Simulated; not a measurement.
Born–Oppenheimer molecular dynamics of C₃H₇FOS (13 atoms, charge 0, multiplicity 1). It starts from a relaxed structure.

Computed with RKS B3LYP/STO-3G.

- ensemble: NVT, Nosé–Hoover chain
- time step: 0.5 fs
- steps asked: 250
- set temperature: 400 K
- thermostat: time constant 20 fs, chain length 1
- temperature schedule: 62 steps to 400 K, then 188 steps to 1200 K
- seed: 724675

First frame:

```xyz
13
Properties=species:S:1:pos:R:3
O -0.769 -1.335 -0.755
C 0.474 -0.826 -0.162
S 1.302 -2.027 0.982
C 0.092 0.522 0.543
C -0.496 1.556 -0.491
F -0.905 2.746 0.144
H -0.439 -2.168 -1.259
H 1.236 -0.611 -0.949
H 0.281 -2.019 1.883
H 0.986 0.949 1.030
H -0.664 0.326 1.324
H 0.283 1.779 -1.262
H -1.358 1.073 -1.014
```

What does the run give?

All steps were run.

| Property | Result |
| --- | --- |
| steps done | 250 |
| time covered | 125 fs |
| mean temperature over the second half | 1001 K |
| spread of the potential energy over the second half | 12.2 meV per atom |
| mean potential energy of the second half above the start | 83.6 meV per atom |

The conserved energy stayed within 0.76 meV per atom of its start (net change 0.22 meV per atom), so the integration is sound. The schedule's set-point averaged 934 K over the second half and the system 1001 K. A run of 0.12 ps of so small a system gives no equilibrium averages. Limits of this set-up: minimal basis.

What happens to the structure?

The same pairs are bonded in the first frame and the last. Pairs count as bonded within 1.25 times the sum of covalent radii (0.12 Å more for H–H). Another seed would give other details.

How do temperature and energy run in time?


```
time (fs)  T (K)  potential energy less start (eV)  conserved less start (meV/atom)
      0.0    400                             0.000                             0.00
      6.0    201                             0.292                             0.15
     12.0    317                             0.165                             0.17
     18.0    206                             0.377                             0.22
     24.0    292                             0.331                             0.17
     30.0    357                             0.359                             0.16
     36.0    388                             0.473                             0.26
     42.0    498                             0.518                             0.31
     48.0    559                             0.689                             0.44
     54.0    609                             0.892                             0.60
     60.0    759                             0.962                             0.62
     66.0    886                             1.065                             0.57
     72.0   1014                             1.089                             0.46
     78.0    940                             1.346                             0.55
     84.0   1179                             1.089                             0.65
     90.0   1065                             1.246                             0.60
     96.0   1250                             0.904                             0.46
    102.0   1021                             1.084                             0.43
    108.0    976                             1.031                             0.49
    114.0   1016                             0.859                             0.39
    120.0    838                             1.054                             0.27
```

Run time: 5.1 min on 1 thread of Intel(R) Xeon(R) 6975P-C (Granite Rapids), on a shared host, peak memory 0.12 GiB.
